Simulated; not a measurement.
in.yaml

```yaml
crystal:
  periodic: [false, false, false]
  atoms:
    - {symbol: B, position_ang: [0.000000, -0.240400, 2.625577]}
    - {symbol: Al, position_ang: [0.000000, 0.167668, -0.947970]}
    - {symbol: H, position_ang: [0.000000, -1.909814, -2.785309]}
basis:
  gaussian: {orbitals: 6-31G}
magnetization: {spin_polarized: false, initial_magnetization: 1}
hamiltonian: {xc: {name: r2SCAN}}
correlation: {method: bccd, electrons: valence}
```

```sh
$ dft run in.yaml --threads 1 --pin off --events-out ev --progress --plain --max-ram 2393MiB
```

The program prints:

```
296 factors; integrals over basis functions are off by at most 2.1e-4 eV
mean field evaluation 1: about -7276.2568 eV, gradient 1.5e1 eV
mean field evaluation 2: about -7276.2574 eV, gradient 1.5e1 eV
mean field evaluation 4: about -7271.8198 eV, gradient 1.8e1 eV
mean field evaluation 8: about -7278.5547 eV, gradient 3.9e0 eV
mean field evaluation 16: about -7278.7049 eV, gradient 1.1e-1 eV
mean field evaluation 32: about -7278.7051 eV, gradient 5.7e-6 eV
mean field evaluation 64: about -7278.5263 eV, gradient 4.9e-1 eV
mean field evaluation 96: about -7278.5714 eV, gradient 2.7e-1 eV
mean field evaluation 128: about -7278.6987 eV, gradient 6.3e-1 eV
mean field evaluation 160: about -7276.9814 eV, gradient 2.8e0 eV
mean field -7278.70508349 eV, -267.4874781348 hartree, gradient 4.0e-6 eV, S^2 0.750000; 11 other end points of the search recorded, 0 dependent functions left out
...
cycle  23  -3.62339199 eV  change   -3.0e-5 eV  update   6.2e-5
cycle  24  -3.62338864 eV  change    3.4e-6 eV  update   4.3e-5
cycle  25  -3.62335984 eV  change    2.9e-5 eV  update   3.3e-5
cycle  26  -3.62335853 eV  change    1.3e-6 eV  update   2.4e-5
cycle  27  -3.62335944 eV  change   -9.1e-7 eV  update   1.7e-5
cycle  28  -3.62336986 eV  change   -1.0e-5 eV  update   1.4e-5
cycle  29  -3.62337393 eV  change   -4.1e-6 eV  update   1.2e-5
cycle  30  -3.62337289 eV  change    1.0e-6 eV  update   1.1e-5
cycle  31  -3.62336738 eV  change    5.5e-6 eV  update   9.7e-6
cycle  32  -3.62336417 eV  change    3.2e-6 eV  update   8.0e-6
Total energy: -7265.04563260 eV, -266.9855025732 hartree
```

Ran on 1 thread of Arm Neoverse V1, shared host: 12 s wall, 0.14 GiB peak host memory.
